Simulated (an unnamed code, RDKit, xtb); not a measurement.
**Isomers of C4H10P2, a sample narrowed down**

Which of a sample of isomers of C4H10P2 is the most stable in the gas at 298.15 K, and what are its properties? The sample is small against all isomers, and the most stable one of this formula need not be in it.

Plan: many cheap relaxations first (GFN2-xTB), then density-functional screening, relaxation at B3LYP-D3(BJ)/def2-SVP, vibrations (at GFN2-xTB) and a final energy. The numbers are computed, not measured.

### Step 1. Candidates

Isomers were taken from a list of plausible structures; this is a sample, not all of them. That gives 8 candidates.

| label | SMILES | spin |
| --- | --- | --- |
| c011 | C1CPCCP1 | singlet |
| c262 | C[C@@H]1[C@H](C)[P@@]1P | singlet |
| c289 | CC(C)(C)P=P | singlet |
| c443 | C/C=P\P(C)C | singlet |
| c660 | C/C=C\[P@](C)P | singlet |
| c812 | C=CC[P@](C)P | singlet |
| c818 | C/C=P/CCP | singlet |
| c839 | CC(C)/C=P\P | singlet |

Candidates are built by distance geometry, with a force field where one applies, in up to four conformers (letters a to d).

### Step 2. Search with GFN2-xTB

All 22 starts are relaxed the same way. One of them, c812d (taken from a list of plausible isomers, embedded by distance geometry and MMFF94), in full:

Contents of start.xyz:

```xyz
16
c812d
C     -2.066031     0.836327     2.170122
C     -1.123826     1.538043     1.460757
C     -0.393850     0.930750     0.322984
C      2.145714     0.323009    -0.656395
P      1.337894     0.994780     0.843869
P      1.443251    -0.974429     2.009732
H     -2.545442     1.353864     3.000751
H     -2.366996    -0.206529     1.949261
H     -0.846556     2.502679     1.801095
H     -0.721116    -0.096829     0.049240
H     -0.574345     1.610740    -0.577701
H      3.224060     0.143750    -0.479997
H      2.081341     1.055101    -1.512563
H      1.637043    -0.567564    -1.026228
H      0.562391    -1.752795     1.197360
H      0.460371    -0.667994     2.961061
```

Started as:

```bash
xtb start.xyz --gfn 2 --opt
```

The program printed, shortened:

```text
* xtb version 6.7.1
[...]
          :  # basis functions                  46          :
[...]
          :  # electrons                        36          :
[...]
          :  Hamiltonian                  GFN2-xTB          :
[...]
          :  net charge                          0          :
          :  unpaired electrons                  0          :
[...]
   *** convergence criteria satisfied after 12 iterations ***
[...]
   *** GEOMETRY OPTIMIZATION CONVERGED AFTER 63 ITERATIONS ***
[...]
   *** convergence criteria satisfied after 3 iterations ***
[...]
         ::                     SUMMARY                     ::
         :::::::::::::::::::::::::::::::::::::::::::::::::::::
         :: total energy             -18.667637201518 Eh    ::
         :: gradient norm              0.000391087589 Eh/a0 ::
         :: HOMO-LUMO gap              4.185814285200 eV    ::
         ::.................................................::
         :: SCC energy               -18.918908131793 Eh    ::
         :: -> isotropic ES            0.003910739953 Eh    ::
         :: -> anisotropic ES          0.002211676176 Eh    ::
         :: -> anisotropic XC          0.013617949472 Eh    ::
         :: -> dispersion             -0.012844423152 Eh    ::
         :: repulsion energy           0.251270930275 Eh    ::
         :: add. restraining           0.000000000000 Eh    ::
         :: total charge              -0.000000000000 e     ::
         :::::::::::::::::::::::::::::::::::::::::::::::::::::
[...]
        18        2.0000           -0.3703215             -10.0770 (HOMO)
        19                         -0.2164956              -5.8911 (LUMO)
[...]
     #   Z          covCN         q      C6AA      α(0)
     1   6          2.838    -0.092    30.296     9.020
     2   6          2.980    -0.024    28.594     8.771
     3   6          3.761    -0.053    21.576     6.622
     4   6          3.705    -0.098    22.533     6.786
     5  15          2.927    -0.092   164.432    23.039
     6  15          2.944    -0.114   165.450    23.110
     7   1          0.926     0.037     2.492     2.469
     8   1          0.926     0.044     2.397     2.421
     9   1          0.925     0.036     2.503     2.474
    10   1          0.925     0.054     2.266     2.354
    11   1          0.925     0.045     2.380     2.413
    12   1          0.926     0.050     2.324     2.384
    13   1          0.926     0.051     2.302     2.373
    14   1          0.925     0.059     2.212     2.326
[...]
     #   Z sym  total        # sym  WBO       # sym  WBO       # sym  WBO
 ---------------------------------------------------------------------------
     1   6      3.991 --     2      1.949     7      0.977     8      0.969
     2   6      3.991 --     1      1.949     3      1.037     9      0.965
     3   6      3.997 --     2      1.037     5      0.992    10      0.950
                            11      0.949
     4   6      3.996 --     5      1.058    12      0.966    13      0.965
                            14      0.959
     5  15      3.528 --     6      1.230     4      1.058     3      0.992
     6  15      3.248 --     5      1.230    15      0.960    16      0.957
     7   1      0.998 --     1      0.977
     8   1      0.998 --     1      0.969
     9   1      0.999 --     2      0.965
    10   1      0.997 --     3      0.950
    11   1      0.998 --     3      0.949
[...]
molecular dipole:
                 x           y           z       tot (Debye)
 q only:        0.025       0.000      -0.301
   full:        0.039       0.034      -0.397       1.018
molecular quadrupole (traceless):
[...]
          | TOTAL ENERGY              -18.667637201518 Eh   |
          | GRADIENT NORM               0.000391087589 Eh/α |
          | HOMO-LUMO GAP               4.185814285200 eV   |
           -------------------------------------------------
[...]
```

### Step 3. What the search left

22 of the 22 relaxations converged; 2 ended on a minimum already found. 20 distinct structures remain:

| label | start | SMILES after | spin | energy (kcal/mol) |
| --- | --- | --- | --- | --- |
| c289a | drawn | CC(C)(C)P=P | singlet | 0.0 |
| c262a | drawn | C[C@@H]1[C@H](C)[P@@]1P | singlet | 2.3 |
| c011a | drawn | C1CPCCP1 | singlet | 4.1 |
| c289b | drawn | CC(C)(C)P=P | singlet | 4.8 |
| c839a | drawn | CC(C)/C=P\P | singlet | 8.7 |
| c660a | drawn | C/C=C\[P@](C)P | singlet | 9.7 |
| c660c | drawn | C/C=C\[P@](C)P | singlet | 10.9 |
| c660b | drawn | C/C=C\[P@](C)P | singlet | 11.0 |
| c839d | drawn | CC(C)/C=P\P | singlet | 11.1 |
| c812d | drawn | C=CC[P@](C)P | singlet | 13.0 |
| c812a | drawn | C=CC[P@](C)P | singlet | 13.3 |
| c660d | drawn | C/C=C\[P@](C)P | singlet | 13.7 |
| c443a | drawn | C/C=P\P(C)C | singlet | 13.9 |
| c812c | drawn | C=CC[P@](C)P | singlet | 14.1 |
| c839b | drawn | CC(C)/C=P\P | singlet | 14.1 |
| c443b | drawn | C/C=P\P(C)C | singlet | 23.7 |
| c818d | drawn | C/C=P/CCP | singlet | 26.0 |
| c818c | drawn | C/C=P/CCP | singlet | 27.1 |
| c818b | drawn | C/C=P/CCP | singlet | 27.7 |
| c818a | drawn | C/C=P/CCP | singlet | 28.1 |

### Step 4. Screening with a density functional

A choice of the minima (the low ones first, few conformers of a pattern, up to a cap) and the lowest that fell apart get a single point at r2SCAN-D4/def2-SVP on the tight-binding geometry, and one at HF/STO-3G for comparison. The lowest singlets are also tried as triplets at the same geometry (label ending in t). Within 30 kcal/mol but not screened, among others: c660b, c660d, c812c, c839b, c818b, c818a. The first, c289a:

Contents of input.yaml:

```yaml
crystal:
  periodic: [false, false, false]
  atoms:
    - {symbol: C, position_ang: [-2.066371, 0.005774, -0.209181]}
    - {symbol: C, position_ang: [-0.700455, -0.032104, -0.892461]}
    - {symbol: C, position_ang: [0.254459, 0.953002, -0.220409]}
    - {symbol: C, position_ang: [-0.854241, 0.326881, -2.371903]}
    - {symbol: P, position_ang: [0.017061, -1.788555, -0.821329]}
    - {symbol: P, position_ang: [0.154940, -2.098266, 1.172707]}
    - {symbol: H, position_ang: [-2.740599, -0.725606, -0.654065]}
    - {symbol: H, position_ang: [-1.971339, -0.214271, 0.853613]}
    - {symbol: H, position_ang: [-2.512224, 0.993823, -0.318653]}
    - {symbol: H, position_ang: [-0.117631, 1.970732, -0.333743]}
    - {symbol: H, position_ang: [1.245076, 0.898141, -0.670979]}
    - {symbol: H, position_ang: [0.346438, 0.735332, 0.843106]}
    - {symbol: H, position_ang: [-1.522468, -0.373992, -2.869613]}
    - {symbol: H, position_ang: [-1.266493, 1.329406, -2.477990]}
    - {symbol: H, position_ang: [0.110193, 0.296460, -2.876268]}
    - {symbol: H, position_ang: [0.678819, -3.385667, 1.003032]}
basis:
  gaussian: {orbitals: def2-SVP}
hamiltonian: {xc: {name: r2SCAN}, dispersion: d4}
scf: {lower_state_search: "off"}
```

Started as:

```bash
dft run input.yaml --threads 4 --pin off --max-ram 7830MiB --events-out events.jsonl --progress --plain --runs-dir runs
```

The program printed, shortened:

```text
Warning: RAYON_NUM_THREADS=4 ignored (pool sized by the plan → 4); use --threads N
Functional definition: r2SCAN
  name "r2SCAN"
[...]
1626 factors; their error is unknown
[...]
mean field -22875.36498291 eV, -840.6541576426 hartree, gradient 5.6e-6 eV, S^2 0.000000; 0 other end points of the search recorded, 0 dependent functions left out
reference -22875.36499395 eV, -840.6541580485 hartree; 32, 32 occupied and 110, 110 virtual orbitals, 1626 factors
Total energy: -22875.48568093 eV, -840.6585932129 hartree
Checks for a lower state left out: stability, starts, cluster_reference, orbital_swaps, neighbouring_geometries, increment
```

It took 2.1 s on 4 threads of Arm Neoverse V1, shared host; peak memory 0.2 GiB.

Relative energies in kcal/mol, each column from its lowest structure that stays in one piece:

| label | SMILES | spin | GFN2-xTB | HF/STO-3G | r2SCAN-D4/def2-SVP |
| --- | --- | --- | --- | --- | --- |
| c011a | C1CPCCP1 | singlet | 4.1 | 0.0 | 0.0 |
| c289a | CC(C)(C)P=P | singlet | 0.0 | 47.8 | 2.3 |
| c289b | CC(C)(C)P=P | singlet | 4.8 | 52.2 | 5.1 |
| c262a | C[C@@H]1[C@H](C)[P@@]1P | singlet | 2.3 | 33.6 | 5.3 |
| c443a | C/C=P\P(C)C | singlet | 13.9 | 40.9 | 5.5 |
| c660a | C/C=C\[P@](C)P | singlet | 9.7 | 39.3 | 9.7 |
| c660c | C/C=C\[P@](C)P | singlet | 10.9 | 40.1 | 11.1 |
| c839a | CC(C)/C=P\P | singlet | 8.7 | 50.9 | 11.3 |
| c812a | C=CC[P@](C)P | singlet | 13.3 | 42.9 | 12.1 |
| c812d | C=CC[P@](C)P | singlet | 13.0 | 43.5 | 12.2 |
| c443b | C/C=P\P(C)C | singlet | 23.7 | 51.1 | 12.6 |
| c839d | CC(C)/C=P\P | singlet | 11.1 | 55.8 | 15.3 |
| c818c | C/C=P/CCP | singlet | 27.1 | 53.9 | 20.7 |
| c818d | C/C=P/CCP | singlet | 26.0 | 60.4 | 26.1 |
| c289at | CC(C)(C)P=P | triplet | – | – | 50.5 |
| c011at | C1CPCCP1 | triplet | – | – | 118.2 |

### Step 5. Refinement at B3LYP-D3(BJ)/def2-SVP

6 candidates are relaxed at B3LYP-D3(BJ)/def2-SVP (chosen among the lowest in one piece, one conformer a pattern). The first, c011a:

Contents of input.yaml:

```yaml
crystal:
  periodic: [false, false, false]
  atoms:
    - {symbol: C, position_ang: [0.397125, -1.317133, -1.589838]}
    - {symbol: C, position_ang: [0.734266, -2.540304, -0.747780]}
    - {symbol: C, position_ang: [2.266960, -0.570844, 0.602627]}
    - {symbol: C, position_ang: [0.846499, -0.152056, 0.956668]}
    - {symbol: P, position_ang: [2.411016, -2.349749, 0.068690]}
    - {symbol: P, position_ang: [-0.168767, 0.149577, -0.589874]}
    - {symbol: H, position_ang: [-0.407646, -1.539019, -2.297277]}
    - {symbol: H, position_ang: [1.267302, -1.010959, -2.180547]}
    - {symbol: H, position_ang: [0.791044, -3.426688, -1.386937]}
    - {symbol: H, position_ang: [-0.043371, -2.719878, -0.000771]}
    - {symbol: H, position_ang: [2.003910, -2.875459, 1.303866]}
    - {symbol: H, position_ang: [2.936108, -0.449144, 1.459803]}
    - {symbol: H, position_ang: [2.659388, 0.060136, -0.202179]}
    - {symbol: H, position_ang: [0.865557, 0.790717, 1.512080]}
    - {symbol: H, position_ang: [0.371320, -0.902478, 1.593860]}
    - {symbol: H, position_ang: [-1.321280, -0.484477, -0.101718]}
basis:
  gaussian: {orbitals: def2-SVP}
hamiltonian: {xc: {name: B3LYP}, dispersion: d3bj}
scf: {lower_state_search: off}
relax: {f_tol: 0.006}
```

Started as:

```bash
dft run input.yaml --threads 4 --pin off --max-ram 7830MiB --events-out events.jsonl --progress --plain --runs-dir runs
```

The program printed, shortened:

```text
Warning: RAYON_NUM_THREADS=4 ignored (pool sized by the plan → 4); use --threads N
[...]
Functional definition: B3LYP
  name "B3LYP"
[...]
1568 factors; integrals over basis functions are off by at most 2.5e-4 eV
[...]
mean field -22880.50992399 eV, -840.8432307399 hartree, gradient 6.6e-6 eV, S^2 0.000000; 0 other end points of the search recorded, 0 dependent functions left out
[...]
reference -22880.51018215 eV, -840.8432402273 hartree; 32, 32 occupied and 110, 110 virtual orbitals, 1568 factors
relax step   1: F+E_penalty+E_count = -22881.41401041 eV  Δ(F+E_penalty+E_count) = +0.000e0 eV  max|allowed force component| = 6.090e-1 eV/Å  Δτ_max = 0.0000 Å  (14 SCF iters, accepted)
[...]
relax step   7: F+E_penalty+E_count = -22881.48536171 eV  Δ(F+E_penalty+E_count) = -7.343e-5 eV  max|allowed force component| = 1.285e-2 eV/Å  Δτ_max = 0.0131 Å  (13 SCF iters, accepted)
[...]
Atom 7 at     1.208936    -1.036446    -2.246920 Å, force    -0.000062     0.000149     0.000408 eV/Å
Atom 8 at     0.826697    -3.463073    -1.417039 Å, force    -0.001092     0.000026     0.000043 eV/Å
Atom 9 at    -0.034170    -2.784139    -0.025970 Å, force    -0.000711    -0.000168    -0.000784 eV/Å
Atom 10 at     2.099423    -2.953910     1.298925 Å, force    -0.000453     0.000690    -0.000659 eV/Å
Atom 11 at     2.927591    -0.477774     1.520051 Å, force    -0.000130     0.001019    -0.000163 eV/Å
Atom 12 at     2.714880     0.082625    -0.132585 Å, force    -0.000234    -0.000311    -0.000081 eV/Å
Atom 13 at     0.860245     0.849842     1.509071 Å, force     0.000309    -0.000645     0.000822 eV/Å
Atom 14 at     0.354026    -0.843259     1.628514 Å, force     0.000732     0.000170     0.000756 eV/Å
Atom 15 at    -1.387097    -0.382385    -0.129961 Å, force     0.000982    -0.000285    -0.000120 eV/Å
Dipole moment:    -0.130480    -0.096805     0.144169 e Å
Checks for a lower state left out: stability, starts, cluster_reference, orbital_swaps, neighbouring_geometries, increment
```

Run time: 19 s. Hardware: 4 threads of Arm Neoverse V1, shared host; peak memory 0.38 GiB.

Energy change by step (eV): 0.0000, -0.0632, -0.0701, -0.0707, -0.0710, -0.0713, -0.0714, -0.0714.

After the run. Bond lengths: C1–C2 1.531 Å, C3–C4 1.531 Å, C2–P5 1.888 Å, C3–P5 1.881 Å, C1–P6 1.881 Å, C4–P6 1.888 Å, C1–H7 1.103 Å, C1–H8 1.104 Å, C2–H9 1.103 Å, C2–H10 1.101 Å, P5–H11 1.431 Å, C3–H12 1.103 Å, C3–H13 1.104 Å, C4–H14 1.103 Å, C4–H15 1.101 Å, P6–H16 1.431 Å. Some angles: C1–C2–P5 111.0°, C2–C1–P6 115.5°, C3–C4–P6 111.0°, C4–C3–P5 115.5°, C2–P5–C3 100.0°, C1–P6–C4 100.0°, C1–C2–H9 110.6°, C1–C2–H10 110.2°, P5–C2–H9 106.7°, P5–C2–H10 111.3°.

### Step 6. After refinement

| label | spin | r2SCAN-D4/def2-SVP (kcal/mol) | B3LYP-D3(BJ)/def2-SVP, relaxed (kcal/mol) | time |
| --- | --- | --- | --- | --- |
| c011a | singlet | 0.0 | 0.0 | 19 s |
| c289a | singlet | 2.3 | 2.6 | 16 s |
| c443a | singlet | 5.5 | 5.4 | 28 s |
| c262a | singlet | 5.3 | 6.6 | 17 s |
| c660a | singlet | 9.7 | 6.9 | 40 s |
| c839a | singlet | 11.3 | 9.6 | 41 s |

c011a: Bond lengths: C1–C2 1.531 Å, C3–C4 1.531 Å, C2–P5 1.888 Å, C3–P5 1.881 Å, C1–P6 1.881 Å, C4–P6 1.888 Å, C1–H7 1.103 Å, C1–H8 1.104 Å, C2–H9 1.103 Å, C2–H10 1.101 Å, P5–H11 1.431 Å, C3–H12 1.103 Å, C3–H13 1.104 Å, C4–H14 1.103 Å, C4–H15 1.101 Å, P6–H16 1.431 Å. Some angles: C1–C2–P5 111.0°, C2–C1–P6 115.5°, C3–C4–P6 111.0°, C4–C3–P5 115.5°, C2–P5–C3 100.0°, C1–P6–C4 100.0°, C1–C2–H9 110.6°, C1–C2–H10 110.2°, P5–C2–H9 106.7°, P5–C2–H10 111.3°.

c289a: Bond lengths: C1–C2 1.537 Å, C2–C3 1.537 Å, C2–C4 1.539 Å, C2–P5 1.917 Å, P5–P6 2.038 Å, C1–H7 1.102 Å, C1–H8 1.100 Å, C1–H9 1.104 Å, C3–H10 1.104 Å, C3–H11 1.102 Å, C3–H12 1.100 Å, C4–H13 1.102 Å, C4–H14 1.103 Å, C4–H15 1.102 Å, P6–H16 1.434 Å. Some angles: C1–C2–C3 110.3°, C1–C2–C4 109.7°, C1–C2–P5 110.6°, C3–C2–C4 109.7°, C3–C2–P5 110.6°, C4–C2–P5 105.9°, C2–P5–P6 102.7°, C2–C1–H7 111.7°, C2–C1–H8 111.6°, C2–C1–H9 109.8°.

c443a: Bond lengths: C1–C2 1.497 Å, C2–P5 1.682 Å, C3–P6 1.866 Å, C4–P6 1.871 Å, P5–P6 2.246 Å, C1–H7 1.104 Å, C1–H8 1.106 Å, C1–H9 1.100 Å, C2–H10 1.101 Å, C3–H11 1.102 Å, C3–H12 1.101 Å, C3–H13 1.101 Å, C4–H14 1.101 Å, C4–H15 1.100 Å, C4–H16 1.102 Å. Some angles: C1–C2–P5 131.8°, C2–P5–P6 102.4°, C3–P6–C4 99.3°, C3–P6–P5 96.8°, C4–P6–P5 98.8°, C1–C2–H10 114.6°, P5–C2–H10 113.6°, C2–C1–H7 110.7°, C2–C1–H8 110.6°, C2–C1–H9 112.3°.

c262a: Bond lengths: C1–C2 1.514 Å, C2–C3 1.495 Å, C3–C4 1.514 Å, C2–P5 1.895 Å, C3–P5 1.895 Å, P5–P6 2.248 Å, C1–H7 1.100 Å, C1–H8 1.101 Å, C1–H9 1.104 Å, C2–H10 1.096 Å, C3–H11 1.096 Å, C4–H12 1.104 Å, C4–H13 1.101 Å, C4–H14 1.100 Å, P6–H15 1.431 Å, P6–H16 1.431 Å. Some angles: C1–C2–C3 122.0°, C1–C2–P5 118.3°, C3–C2–P5 66.8°, C2–C3–C4 122.0°, C2–C3–P5 66.8°, C4–C3–P5 118.3°, C2–P5–C3 46.5°, C2–P5–P6 97.9°, C3–P5–P6 97.9°, C1–C2–H10 113.5°.

### Step 7. Harmonic analysis of the finalists

The lowest few in one piece go on as finalists (c839a drops out). In this search the thermal terms come from GFN2-xTB at its own nearest minimum. The first, c011a:

Contents of start.xyz:

```xyz
16
c011a
C      0.368831    -1.341017    -1.598795
C      0.747926    -2.572567    -0.771663
C      2.268754    -0.566988     0.640447
C      0.844303    -0.110931     0.968349
P      2.433189    -2.344305     0.047819
P     -0.155938     0.168973    -0.608018
H     -0.468164    -1.562405    -2.281551
H      1.208936    -1.036446    -2.246920
H      0.826697    -3.463073    -1.417039
H     -0.034170    -2.784139    -0.025970
H      2.099423    -2.953910     1.298925
H      2.927591    -0.477774     1.520051
H      2.714880     0.082625    -0.132585
H      0.860245     0.849842     1.509071
H      0.354026    -0.843259     1.628514
H     -1.387097    -0.382385    -0.129961
```

Started as:

```bash
xtb start.xyz --gfn 2 --ohess tight
```

The program printed, shortened:

```text
* xtb version 6.7.1
[...]
          :  # basis functions                  46          :
[...]
          :  # electrons                        36          :
[...]
          :  Hamiltonian                  GFN2-xTB          :
[...]
          :  net charge                          0          :
          :  unpaired electrons                  0          :
[...]
   *** convergence criteria satisfied after 11 iterations ***
[...]
   *** GEOMETRY OPTIMIZATION CONVERGED AFTER 11 ITERATIONS ***
[...]
   *** convergence criteria satisfied after 3 iterations ***
[...]
         ::                     SUMMARY                     ::
         :::::::::::::::::::::::::::::::::::::::::::::::::::::
         :: total energy             -18.681802063873 Eh    ::
         :: gradient norm              0.000096875729 Eh/a0 ::
         :: HOMO-LUMO gap              4.955156036026 eV    ::
         ::.................................................::
         :: SCC energy               -18.891405646571 Eh    ::
         :: -> isotropic ES            0.002758858387 Eh    ::
         :: -> anisotropic ES          0.002269202185 Eh    ::
         :: -> anisotropic XC          0.010851135301 Eh    ::
         :: -> dispersion             -0.013582006137 Eh    ::
         :: repulsion energy           0.209603582699 Eh    ::
         :: add. restraining           0.000000000000 Eh    ::
         :: total charge              -0.000000000000 e     ::
         :::::::::::::::::::::::::::::::::::::::::::::::::::::
[...]
        18        2.0000           -0.3814330             -10.3793 (HOMO)
        19                         -0.1993344              -5.4242 (LUMO)
[...]
molecular dipole:
                 x           y           z       tot (Debye)
 q only:       -0.121      -0.090       0.134
   full:       -0.340      -0.253       0.376       1.440
molecular quadrupole (traceless):
[...]
          | TOTAL ENERGY              -18.681802063873 Eh   |
          | TOTAL ENTHALPY            -18.545357798580 Eh   |
          | TOTAL FREE ENERGY         -18.583930504251 Eh   |
          | GRADIENT NORM               0.000096911777 Eh/α |
[...]
```

### Step 8. Thermal terms of the finalists

As xtb prints them, at 298.15 K, with its own treatment of low modes:

| label | SMILES | spin | lowest mode (cm⁻¹) | zero-point (kcal/mol) | G − E (kcal/mol) |
| --- | --- | --- | --- | --- | --- |
| c011a | C1CPCCP1 | singlet | 99 | 80.6 | 61.4 |
| c289a | CC(C)(C)P=P | singlet | 34 | 81.6 | 60.9 |
| c443a | C/C=P\P(C)C | singlet | 35 | 80.5 | 58.8 |
| c262a | C[C@@H]1[C@H](C)[P@@]1P | singlet | 69 | 79.7 | 58.6 |
| c660a | C/C=C\[P@](C)P | singlet | 39 | 78.0 | 56.4 |

(Part 1 of 2 ends here.)
